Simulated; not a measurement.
Pulling on the Si1–H2 bond in SiH (multiplicity 2 held). Energies count from the point at 1.530 Å.


Unrestricted levels (U-) break spin symmetry where that is lower. Active spaces are followed from rest. Full CI gives the lowest state of the spin. Levels need not reach the same state.

Correlated levels freeze the cores.

Programs: an electronic-structure code with Gaussian orbitals. Each number belongs to the level named beside it.

U-PBE/cc-pV(T+d)Z gives 301.0 kJ/mol for the energy at R = 6.118 Å.

Problem. Where do these levels fall relative to PBE: U-r2SCAN/cc-pV(T+d)Z, U-B3LYP/cc-pV(T+d)Z, U-wB97X-V/cc-pV(T+d)Z, U-MP2/cc-pV(T+d)Z, U-CCSD(T)/cc-pV(T+d)Z, SC-NEVPT2 on CASSCF(5,5)/cc-pV(T+d)Z, FIC-MRCISD+Q on CASSCF(5,5)/cc-pV(T+d)Z, FCI/cc-pV(T+d)Z.

Solution. U-r2SCAN/cc-pV(T+d)Z 0.8; U-B3LYP/cc-pV(T+d)Z 12.4; U-wB97X-V/cc-pV(T+d)Z 12.4; U-MP2/cc-pV(T+d)Z -19.2; U-CCSD(T)/cc-pV(T+d)Z -1.2; SC-NEVPT2 on CASSCF(5,5)/cc-pV(T+d)Z -7.5; FIC-MRCISD+Q on CASSCF(5,5)/cc-pV(T+d)Z 0.5; FCI/cc-pV(T+d)Z -0.4 kJ/mol. 4 of 8 lie above PBE; the widest gap is to U-MP2/cc-pV(T+d)Z.

Doubts at one or more of the structures used: a spin-contaminated determinant (U-PBE/cc-pV(T+d)Z, U-r2SCAN/cc-pV(T+d)Z, U-B3LYP/cc-pV(T+d)Z, U-wB97X-V/cc-pV(T+d)Z, U-MP2/cc-pV(T+d)Z, U-CCSD(T)/cc-pV(T+d)Z).
